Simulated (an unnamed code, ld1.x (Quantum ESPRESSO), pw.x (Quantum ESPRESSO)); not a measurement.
**Equation-of-state test of one TM potential (astatine (At))**

```
Element                 : At
Generator               : ld1.x (Quantum ESPRESSO) 7.5
Type                    : norm-conserving Troullier–Martins (Kleinman–Bylander form)
Functional              : PBE
Relativity              : scalar-relativistic
Frozen core             : [Xe] 4f14 5d10
Valence charge          : 7
Reference configuration : 6s2 6p5
Partial waves           : 6p (bound): rc 2.16 bohr; 6s (bound): rc 1.52 bohr
Local potential         : the s channel
Core correction         : Bessel-smoothed model core inside 1.40 bohr
```

Crystal test: bcc At in pw.x 7.5, no spin, 11³ k-points, Fermi–Dirac smearing 0.01 Ry, cutoffs 135/540 Ry. The reference is all-electron LAPW (unnamed code) with the same functional, mesh and smearing; V0 and B0 come from Birch–Murnaghan fits to the pressures at five volumes. Errors are pseudo minus all-electron; Δ is the rms difference of the E(V) curves that follow from these fits, minima aligned, over ±6 % about the mean V0. Mesh and smearing are coarse, so the numbers serve the comparison and aren't converged zero-temperature values; the lattice is a test structure that the element need not adopt.

All-electron: a0 = 4.326 Å (V0 = 40.47 Å³/atom), B0 = 21.7 GPa.

How far does the potential miss the all-electron equation of state?

mean pressure error (GPa): -6.03. The pressure does not cross zero within the volumes sampled, so no fit is given. This is a poor potential for the solid. The pseudo pressure rises with volume over the whole range, a mechanical instability.

```csv
V (Å³/atom),P all-electron (GPa),P pseudo (GPa)
38.580,1.19,-6.21
39.596,0.51,-6.12
40.611,-0.07,-6.02
41.626,-0.56,-5.91
42.642,-0.97,-5.79
```

At the middle volume, how do free energy and pressure move when the wave cutoff is lowered (ecutrho kept at four times it)?

| cutoff (Ry) | shift of F (meV/atom) | shift of P (GPa) |
| --- | --- | --- |
| 61 | +74.1 | -1.21 |
| 81 | +29.5 | +0.01 |
| 108 | +4.5 | -0.17 |

The run at the middle volume (56 k-points, 6 iterations) took about 36 s on one core of a shared host (Intel(R) Xeon(R) 6975P-C, 192 threads, 756 GiB, load 155).
